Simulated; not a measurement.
## Surface energy of the (110) face (lowest termination tried) of rock-salt CaO at several levels of theory

No measured value is used here.

```
level (code)     value (J/m²)
---------------  ------------
PBE             1.46
PBEsol          1.60
r²SCAN             ?
```

Task: What belongs in the gaps?

Result: 
- r²SCAN, value (J/m²): 1.70

Computed faces are unreconstructed. Each level is taken at its own relaxed cell. The program's density-functional and Hartree–Fock values are scalar-relativistic unless marked +SOC, with PAW data made under PBE.
